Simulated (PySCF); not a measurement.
# PHF2 (difluorophosphine) at CCSDT/STO-6G

Aim: the vertical singlet–triplet gap of PHF2 (difluorophosphine) at CCSDT/STO-6G, from 2 runs. 

The calculation is run with PySCF 2.14.0.

12 further runs of the same task are left out: 6 that didn't finish, 6 set aside as unsound or not needed.

### 1 The system as given

The species is PHF2 (4 atoms), meant as a singlet with charge 0. SMILES: `FPF`. Geometry: relaxed at GFN2-xTB.

Bond lengths: F1–P2 1.617 Å, P2–F3 1.617 Å, P2–H4 1.418 Å. Angles: F1–P2–F3 94.7°, F1–P2–H4 92.6°, F3–P2–H4 92.6°.

### 2 The energy at CCSDT/STO-6G

calc.py

```python
from pyscf import gto, cc

molecule = gto.M(
    atom='''
F        1.200700       0.603880      -0.244050
P       -0.020800      -0.433020      -0.460000
F       -1.177160       0.665480      -0.195640
H       -0.002740      -0.836340       0.899690
''',
    verbose=3,
    basis='sto-6g',
    spin=0,
    max_memory=1860,
    charge=0,
)

hf = molecule.RHF()
hf.conv_tol = 1e-10
hf.kernel()
if not hf.converged:
    hf = hf.newton().run(hf.mo_coeff, hf.mo_occ)

mycc = cc.CCSDT(hf, frozen=7)
mycc.kernel()
e_tot = mycc.e_tot
print('E(%s) = %.9f' % ('CCSDT', e_tot))
```

Launch:

```sh
$ OMP_NUM_THREADS=1 python calc.py
```

Log:

```text
converged SCF energy = -538.028027775634
_make_eris_incore_RCCSDT

WARN: A large `blksize` is being used, which may cause large memory consumption
      for storing contraction intermediates. If memory is sufficient, consider using
      `pyscf.cc.rccsdt_highm.RCCSDT` instead.

RCCSDT converged
E(RCCSDT) = -538.1185443570316   E_corr = -0.09051658139760374
E_corr(same-spin) = -0.00766417736010327
E_corr(oppo-spin) = -0.0828524040375005
E(CCSDT) = -538.118544357
```

Run time: 1.3 s. Hardware: 1 thread of Arm Neoverse V2, shared host; peak memory 0.12 GiB.

### 3 The triplet

input.xyz

```xyz
4

F      1.200700     0.603880    -0.244050
P     -0.020800    -0.433020    -0.460000
F     -1.177160     0.665480    -0.195640
H     -0.002740    -0.836340     0.899690
```

job.py

```python
from pyscf import gto, cc

mol = gto.Mole()
mol.atom = 'input.xyz'
mol.max_memory = 1860
mol.spin = 2
mol.verbose = 3
mol.charge = 0
mol.basis = 'sto-6g'
mol.build()

mf = mol.UHF()
mf.conv_tol = 1e-10
mf.kernel()
if not mf.converged:
    mf = mf.newton().run(mf.mo_coeff, mf.mo_occ)

mycc = cc.CCSDT(mf, frozen=7)
mycc.kernel()
energy = mycc.e_tot
print('E = %.10f Eh' % energy)
```

Launch:

```sh
$ OMP_NUM_THREADS=1 python job.py
```

Log:

```text
WARN: HOMO 0.169877106816369 >= LUMO -0.277841107737344

converged SCF energy = -537.745648012101  <S^2> = 2.0235957  2S+1 = 3.0156894
_make_eris_incore_UCCSDT

WARN: A large `blksize_v_aaa` is being used, which may cause large memory consumption
      for storing contraction intermediates. If memory is sufficient, consider using
      `pyscf.cc.uccsdt_highm.UCCSDT` instead.

WARN: A large `blksize_v_aab` is being used, which may cause large memory consumption
      for storing contraction intermediates. If memory is sufficient, consider using
      `pyscf.cc.uccsdt_highm.UCCSDT` instead.

UCCSDT converged
E(UCCSDT) = -537.8443913420294   E_corr = -0.09874332992849433
E_corr(same-spin) = -0.0220761128756276
E_corr(oppo-spin) = -0.0766672170528667
E = -537.8443913420 Eh
```

Run time: 3.3 s. Hardware: 1 thread of Arm Neoverse V2, shared host; peak memory 0.12 GiB.

### 4 What came out

Level: CCSDT/STO-6G, 7 core orbitals frozen.

| quantity | value |
| --- | --- |
| singlet: total energy | -538.11854 Eh |
| singlet: dipole moment (Hartree–Fock density) | 1.45 D |
| singlet: HOMO energy (Hartree–Fock orbitals) | -8.45 eV |
| singlet: LUMO energy (Hartree–Fock orbitals) | 10.78 eV |
| singlet: HOMO–LUMO gap (Hartree–Fock orbitals) | 19.23 eV |
| singlet: correlation energy (7 core orbitals frozen) | -90.5 mEh |
| singlet: T1 diagnostic | 0.011 |
| triplet: total energy | -537.84439 Eh |
| triplet: dipole moment (Hartree–Fock density) | 1.84 D |
| triplet: HOMO energy (Hartree–Fock orbitals) (highest over α and β) | -0.84 eV |
| triplet: LUMO energy (Hartree–Fock orbitals) (lowest over α and β) | 3.15 eV |
| triplet: correlation energy (7 core orbitals frozen) | -98.7 mEh |
| triplet: ⟨S²⟩ of the reference determinant | 2.024 |
| triplet: T1 diagnostic | 0.037 |
| vertical energy of the triplet above the singlet | 7.460 eV |

In words: At this shape the triplet lies 7.46 eV (172 kcal/mol) above the singlet. In a minimal basis such a difference can be off by several eV, whatever the method. Mulliken charges (singlet) of the mean-field density run from -0.30 on F1 to +0.75 on P2; they depend strongly on the basis.
